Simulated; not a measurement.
Input file:

```yaml
crystal:
  periodic: [false, false, false]
  atoms:
    - {symbol: Si, position_ang: [0.000000, 0.000000, 3.091205]}
    - {symbol: N, position_ang: [0.000000, 0.000000, -1.045795]}
    - {symbol: H, position_ang: [0.000000, 0.000000, -2.045411]}
basis:
  gaussian: {orbitals: 6-31G}
magnetization: {spin_polarized: true, initial_magnetization: 0}
hamiltonian: {xc: hf}
accuracy: high
output: {forces: true, orbitals: {seedname: orbitals}}
```

```sh
$ dft run in.yaml --threads 1 --pin off --events-out ev --progress --plain --max-ram 2393MiB
```

Output:

```
485 factors; integrals over basis functions are off by at most 4.2e-9 eV
mean field evaluation 1: about -9321.1302 eV, gradient 4.4e1 eV
mean field evaluation 2: about -9321.1383 eV, gradient 4.4e1 eV
mean field evaluation 4: about -9324.2438 eV, gradient 3.5e1 eV
mean field evaluation 8: about -9324.2439 eV, gradient 3.5e1 eV
mean field evaluation 16: about -9350.0283 eV, gradient 3.2e-1 eV
mean field evaluation 32: about -9351.8529 eV, gradient 5.9e-1 eV
mean field evaluation 64: about -9350.9918 eV, gradient 2.8e-1 eV
mean field evaluation 96: about -9354.5456 eV, gradient 1.2e-6 eV
mean field evaluation 128: about -9353.7845 eV, gradient 8.4e0 eV
mean field evaluation 160: about -9352.3651 eV, gradient 7.2e0 eV
mean field evaluation 192: about -9352.8011 eV, gradient 1.7e0 eV
mean field evaluation 224: about -9344.0692 eV, gradient 3.6e-1 eV
mean field -9354.54560564 eV, -343.7732102683 hartree, gradient 1.2e-8 eV, S^2 2.011788; 7 other end points of the search recorded, 0 dependent functions left out
the calculation of the forces begins
reference -9354.54560564 eV, -343.7732102683 hartree; 11, 11 occupied and 13, 13 virtual orbitals, 485 factors
Total energy: -9354.54560564 eV, -343.7732102683 hartree
Atom 0 at     0.000000     0.000000     3.091205 Å, force    -0.000000     0.000000    -0.076632 eV/Å
Atom 1 at     0.000000     0.000000    -1.045795 Å, force     0.000000    -0.000000     1.472263 eV/Å
Atom 2 at     0.000000     0.000000    -2.045411 Å, force     0.000000     0.000000    -1.395631 eV/Å
Dipole moment:     0.000000     0.000000    -0.463655 e Å
```

Forces (eV/Å):
```
Si   0.000  0.000 -0.077
N    0.000  0.000  1.472
H    0.000  0.000 -1.396
```

Ran on 1 thread of AMD EPYC, shared host: 2.8 s wall, 0.19 GiB peak host memory.
